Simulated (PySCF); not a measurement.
C₄H₄ClF.
Numbering: `[F:1][C@H:2]([Cl:3])[C:4]1=[CH:5][CH2:6]1` (hydrogens: H7 on C2; H8 on C5; H9, H10 on C6)

The geometry is computed with GFN2-xTB (gas phase).

Give the optimised bond lengths and angles.

```csv
bond,length (Å),order
F1–C2,1.360,single
C2–Cl3,1.810,single
C2–C4,1.457,single
C4=C5,1.302,double
C5–C6,1.502,single
C4–C6,1.502,single
C2–H7,1.097,single
C5–H8,1.061,single
C6–H9,1.083,single
C6–H10,1.084,single
```

Orders are formal, as drawn. A selection of angles:
```csv
angle,degrees
F1–C2–Cl3,107.9
F1–C2–C4,111.9
F1–C2–H7,107.7
Cl3–C2–C4,109.2
Cl3–C2–H7,106.6
C4–C2–H7,113.3
C2–C4–C5,152.0
C2–C4–C6,143.6
C5–C4–C6,64.3
C4–C5–C6,64.3
C4–C5–H8,150.2
C6–C5–H8,145.4
C5–C6–H9,119.5
C5–C6–H10,119.7
C4–C6–C5,51.4
C4–C6–H9,119.4
C4–C6–H10,119.3
H9–C6–H10,113.9
```

Torsions: F1–C2–C4–C5 14° (synperiplanar); C2–C4–C5–C6 177° (antiperiplanar); C2–C4–C6–C5 -178° (antiperiplanar).

The 3-membered ring C4–C5–C6 has internal angles of 51.4° to 64.3°. The C–C distances run from 1.302 Å (C4=C5, drawn double) to 1.502 Å (C5–C6, drawn single), a spread of 0.200 Å.

Point group: C1 (no symmetry element, even within 0.4 Å). Whether it is a minimum is left open (no frequencies). One conformer, not necessarily the lowest.

Cost: the PBE0/pcSseg-1 NMR shielding run behind this (10 atoms in its input) took 9.9 s of wall time on one thread of Intel Xeon Platinum 8488C, with a peak memory of 0.63 GiB. The host was shared, so the time is rough.
